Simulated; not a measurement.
in.yaml

```yaml
crystal:
  periodic: [false, false, false]
  atoms:
    - {symbol: Al, position_ang: [-0.015433, -0.009008, 0.132446]}
    - {symbol: C, position_ang: [-0.016266, -0.025151, -1.802236]}
    - {symbol: H, position_ang: [0.031698, 0.034159, 1.669790]}
basis:
  gaussian: {orbitals: "6-31++G**"}
correlation: {active_space: {window: {electrons: 2, orbitals: 2}, places: [1, 2]}}
scf: {lower_state_search: off}
```

```sh
$ dft run in.yaml --threads 1 --pin off --events-out ev --progress --plain --max-ram 2393MiB
```

(1) How does this run end?

Results:

(1) Refused. The input was made wrong on purpose (two definitions of the active space), so the run isn't a sound calculation of what was asked.
```
Error: invalid value for `correlation.active_space`: name one of window, places and ras
```

Cost: the run behind this (3 atoms in its input) lasted 0.03 s of wall time on one thread of Arm Neoverse V2. The host was shared, and the program was a development build.
